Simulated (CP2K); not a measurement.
**C4H8O (ethyl vinyl ether): SVWN5/cc-pVDZ**

What is the energy change on altering one bond length of C4H8O (ethyl vinyl ether) at SVWN5/cc-pVDZ? 

Program for the calculation: CP2K 2026.2.

### 1 The structure to begin with

The species is C4H8O (13 atoms), meant as a singlet with charge 0. As SMILES, `C=COCC`. The shape is that of a PBE0-D4/def2-TZVP optimisation. This is one conformer, not always the lowest.

Bond lengths: C1–C2 1.330 Å, C2–O3 1.343 Å, O3–C4 1.415 Å, C4–C5 1.506 Å, C1–H6 1.081 Å, C1–H7 1.081 Å, C2–H8 1.085 Å, C4–H9 1.098 Å, C4–H10 1.097 Å, C5–H11 1.091 Å, C5–H12 1.092 Å, C5–H13 1.092 Å. Some angles: C1–C2–O3 128.2°, C2–O3–C4 116.8°, O3–C4–C5 108.2°, C1–C2–H8 121.6°, O3–C2–H8 110.2°, C2–C1–H6 118.6°, C2–C1–H7 123.6°, O3–C4–H9 109.3°, O3–C4–H10 109.3°, C5–C4–H9 111.2°.

### 2 The energy at SVWN5/cc-pVDZ

Contents of calc.inp:

```
&GLOBAL
 PROJECT calc
 RUN_TYPE ENERGY
 PRINT_LEVEL MEDIUM
&END

&FORCE_EVAL
 METHOD QUICKSTEP
 &DFT
  BASIS_SET_FILE_NAME ./cc_pvdz.basis
  POTENTIAL_FILE_NAME POTENTIAL
  ! Quickstep
  &QS
   METHOD GAPW
   EPS_DEFAULT 1.0E-10
  &END
  &MGRID
   CUTOFF 280
   REL_CUTOFF 50
   NGRIDS 4
  &END
  ! cluster boundary conditions
  &POISSON
   PERIODIC NONE
   POISSON_SOLVER MULTIPOLE
  &END
  ! self-consistent field
  &SCF
   SCF_GUESS ATOMIC
   EPS_SCF 1.0E-07
   MAX_SCF 150
   ADDED_MOS 10
   &DIAGONALIZATION
    ALGORITHM STANDARD
   &END
   &MIXING
    METHOD PULAY_MIXING
    ALPHA 0.2
    NBUFFER 8
   &END
  &END
  &XC
   &XC_FUNCTIONAL
    &LDA_X
    &END
    &LDA_C_VWN
    &END
   &END
  &END
  ! extra output
  &PRINT
   &MOMENTS
    PERIODIC F
    REFERENCE COM
    MAX_MOMENT 1
   &END
   &MO ON
    ENERGIES T
    OCCUPATION_NUMBERS T
    NDIGITS 6
    &EACH
     QS_SCF 0
    &END
    ADD_LAST NUMERIC
   &END
   &LOWDIN ON
   &END
   &HIRSHFELD OFF
   &END
   &MO_MOLDEN ON
    NDIGITS 8
   &END
  &END
 &END
 ! atoms, cell and kinds
 &SUBSYS
  ! vacuum box
  &CELL
   ABC 11.5 10.3 11.8
   PERIODIC NONE
  &END
  &COORD
   C     -1.483900    -0.016700     1.648800
   C     -0.811000    -1.000500     1.057900
   O      0.079700    -0.912700     0.056400
   C      0.349000     0.382600    -0.445700
   C      1.365300     0.257100    -1.549500
   H     -2.168100    -0.264800     2.447900
   H     -1.385600     1.024600     1.375300
   H     -0.934800    -2.035500     1.359300
   H     -0.583600     0.829500    -0.813200
   H      0.723000     1.016100     0.368600
   H      2.290500    -0.184700    -1.175100
   H      0.984800    -0.372200    -2.356100
   H      1.595100     1.242500    -1.959900
  &END
  &TOPOLOGY
   &CENTER_COORDINATES
   &END
  &END
  &KIND C
   BASIS_SET cc-pVDZ
   POTENTIAL ALL
   LEBEDEV_GRID 194
   RADIAL_GRID 100
  &END
  &KIND O
   BASIS_SET cc-pVDZ
   POTENTIAL ALL
   LEBEDEV_GRID 194
   RADIAL_GRID 100
  &END
  &KIND H
   BASIS_SET cc-pVDZ
   POTENTIAL ALL
   LEBEDEV_GRID 194
   RADIAL_GRID 100
  &END
 &END
&END
```

Started as:

```bash
$ OMP_NUM_THREADS=1 cp2k.psmp calc.inp > calc.out
```

Log:

```text
CP2K| version string:                                       CP2K version 2026.2
[...]
 GLOBAL| Method name                                                        CP2K
[...]
 GLOBAL| Run type                                                         ENERGY
[...]
 DFT| Spin restricted Kohn-Sham (RKS) calculation                            RKS
 DFT| Multiplicity                                                             1
[...]
 DFT| Charge                                                                   0
[...]
 FUNCTIONAL| LDA_X:
[...]
 FUNCTIONAL| LDA_C_VWN:
[...]
 QS| Method:                                                                GAPW
[...]
 QS| Density cutoff [a.u.]:                                                140.0
[...]
 QS| Relative density cutoff [a.u.]:                                        25.0
[...]
                             - Atoms:                                         13
[...]
                             - Spherical basis functions:                    110
[...]
 Number of electrons:                                                         40
[...]
     1 NoMix/Diag. 0.20E+00    0.7     0.92254374      -231.2302181610 -2.31E+02
[...]
    24 Pulay/Diag. 0.20E+00    0.9     0.00000009      -230.4094771962  5.84E-09
  *** SCF run converged in    24 steps ***
[...]
  Overlap energy of the core charge distribution:               0.00001231322060
  Self energy of the core charge distribution:               -200.64489837502853
  Core Hamiltonian energy:                                    -31.70347435863706
  Hartree energy:                                              72.92079160273354
  Exchange-correlation energy:                                -13.61443465005643
[...]
                     Mulliken Population Analysis
 #  Atom  Element  Kind  Atomic population                           Net charge
       1     C        1          6.153167                             -0.153167
       2     C        1          5.974751                              0.025249
       3     O        2          8.161646                             -0.161646
       4     C        1          6.039510                             -0.039510
       5     C        1          6.139019                             -0.139019
       6     H        3          0.951792                              0.048208
       7     H        3          0.959084                              0.040916
       8     H        3          0.964338                              0.035662
       9     H        3          0.936985                              0.063015
      10     H        3          0.936995                              0.063005
      11     H        3          0.923846                              0.076154
      12     H        3          0.923990                              0.076010
[...]
  Dipole moment [Debye]
    X=  0.3707337E+00 Y=  0.7310707E+00 Z= -0.5236857E+00  Total=      0.9727047
 ENERGY| Total FORCE_EVAL ( QS ) energy [hartree]           -230.409477196155564
[...]
```

It took 23 s on 1 thread of INTEL XEON PLATINUM 8581C at 2.30GHz (Emerald Rapids), shared host; peak memory 1.1 GiB.

### 3 The distorted shape at the same level

Contents of job.inp:

```
&GLOBAL
  PROJECT job
  RUN_TYPE ENERGY
  PRINT_LEVEL MEDIUM
&END GLOBAL

&FORCE_EVAL
  METHOD QUICKSTEP
  &DFT
    BASIS_SET_FILE_NAME ./cc_pvdz.basis
    POTENTIAL_FILE_NAME POTENTIAL
    &QS
      METHOD GAPW
      EPS_DEFAULT 1.0E-10
    &END QS
    &MGRID
      CUTOFF 280
      REL_CUTOFF 50
      NGRIDS 4
    &END MGRID
    &POISSON
      PERIODIC NONE
      POISSON_SOLVER MULTIPOLE
    &END POISSON
    &SCF
      SCF_GUESS ATOMIC
      EPS_SCF 1.0E-07
      MAX_SCF 100
      ADDED_MOS 10
      &DIAGONALIZATION
        ALGORITHM STANDARD
      &END DIAGONALIZATION
      &MIXING
        METHOD DIRECT_P_MIXING
        ALPHA 0.4
      &END MIXING
    &END SCF
    &XC
      &XC_FUNCTIONAL
        &LDA_X
        &END LDA_X
        &LDA_C_VWN
        &END LDA_C_VWN
      &END XC_FUNCTIONAL
    &END XC
    &PRINT
      &MOMENTS
        PERIODIC F
        REFERENCE COM
        MAX_MOMENT 1
      &END MOMENTS
      &MO ON
        ENERGIES T
        OCCUPATION_NUMBERS T
        NDIGITS 6
        &EACH
          QS_SCF 0
        &END EACH
        ADD_LAST NUMERIC
      &END MO
      &LOWDIN ON
      &END LOWDIN
      &HIRSHFELD OFF
      &END HIRSHFELD
    &END PRINT
  &END DFT
  &SUBSYS
    &CELL
      ABC 11.5 10.3 11.8
      PERIODIC NONE
    &END CELL
    &COORD
      UNIT bohr
      C     -2.8320343    -0.3267941     3.1933253
      C     -1.5604376    -2.1859067     2.0766862
      O      0.1227415    -2.0199887     0.1841255
      C      0.6316447     0.4277735    -0.7647060
      C      2.5521734     0.1906129    -2.8505857
      H     -4.1249849    -0.7956352     4.7034055
      H     -2.6184045     1.9362134     2.5989403
      H     -1.7943857    -4.1417732     2.6462496
      H     -1.1307138     1.2722921    -1.4591804
      H      1.3384023     1.6249150     0.7740980
      H      4.3005480    -0.6442681    -2.1430723
      H      1.8331326    -0.9985918    -4.3748388
      H      2.9864325     2.0527490    -3.6261293
    &END COORD
    &TOPOLOGY
      &CENTER_COORDINATES
      &END CENTER_COORDINATES
    &END TOPOLOGY
    &KIND C
      BASIS_SET cc-pVDZ
      POTENTIAL ALL
      LEBEDEV_GRID 194
      RADIAL_GRID 100
    &END KIND
    &KIND O
      BASIS_SET cc-pVDZ
      POTENTIAL ALL
      LEBEDEV_GRID 194
      RADIAL_GRID 100
    &END KIND
    &KIND H
      BASIS_SET cc-pVDZ
      POTENTIAL ALL
      LEBEDEV_GRID 194
      RADIAL_GRID 100
    &END KIND
  &END SUBSYS
&END FORCE_EVAL
```

Started as:

```bash
$ OMP_NUM_THREADS=1 cp2k.psmp job.inp > job.out
```

Log, cut to the lines that bear on the results:

```text
CP2K| version string:                                       CP2K version 2026.2
[...]
 GLOBAL| Method name                                                        CP2K
[...]
 GLOBAL| Run type                                                         ENERGY
[...]
 DFT| Spin restricted Kohn-Sham (RKS) calculation                            RKS
 DFT| Multiplicity                                                             1
[...]
 DFT| Charge                                                                   0
[...]
 FUNCTIONAL| LDA_X:
[...]
 FUNCTIONAL| LDA_C_VWN:
[...]
 QS| Method:                                                                GAPW
[...]
 QS| Density cutoff [a.u.]:                                                140.0
[...]
 QS| Relative density cutoff [a.u.]:                                        25.0
[...]
                             - Atoms:                                         13
[...]
                             - Spherical basis functions:                    110
[...]
 Number of electrons:                                                         40
[...]
     1 P_Mix/Diag. 0.40E+00    0.7     0.91670597      -231.1843947670 -2.31E+02
[...]
    19 DIIS/Diag.  0.18E-07    0.7     0.00000002      -230.4000822630  3.41E-13
  *** SCF run converged in    19 steps ***
[...]
  Overlap energy of the core charge distribution:               0.00001122246114
  Self energy of the core charge distribution:               -200.64489837502853
  Core Hamiltonian energy:                                    -31.83590398597093
  Hartree energy:                                              73.02727882069811
  Exchange-correlation energy:                                -13.56880231364943
[...]
                     Mulliken Population Analysis
 #  Atom  Element  Kind  Atomic population                           Net charge
       1     C        1          6.209187                             -0.209187
       2     C        1          5.949650                              0.050350
       3     O        2          8.162593                             -0.162593
       4     C        1          6.038645                             -0.038645
       5     C        1          6.138801                             -0.138801
[...]
  Dipole moment [Debye]
    X=  0.3581193E+00 Y=  0.6846688E+00 Z= -0.5022106E+00  Total=      0.9215402
 ENERGY| Total FORCE_EVAL ( QS ) energy [hartree]           -230.400082263006141
[...]
```

It took 15 s on 1 thread of INTEL XEON PLATINUM 8581C at 2.30GHz (Emerald Rapids), shared host; peak memory 0.72 GiB.

### 4 What came out

Level: SVWN5/cc-pVDZ.

```
                                                         quantity          value
                                        first shape: total energy  -230.40948 Eh
                                       first shape: dipole moment         0.97 D
                                         first shape: HOMO energy       -5.38 eV
                                         first shape: LUMO energy        0.05 eV
                                       first shape: HOMO–LUMO gap        5.43 eV
                                    distorted shape: total energy  -230.40008 Eh
                                   distorted shape: dipole moment         0.92 D
                                     distorted shape: HOMO energy       -5.39 eV
                                     distorted shape: LUMO energy        0.06 eV
                                   distorted shape: HOMO–LUMO gap        5.44 eV
energy change with the C1–H7 bond stretched from 1.081 to 1.243 Å       0.256 eV
```

What this shows: With the C1–H7 bond stretched from 1.081 to 1.243 Å the energy rises by 0.26 eV (5.9 kcal/mol). The first shape isn't relaxed at this level, so the change isn't measured from a minimum.
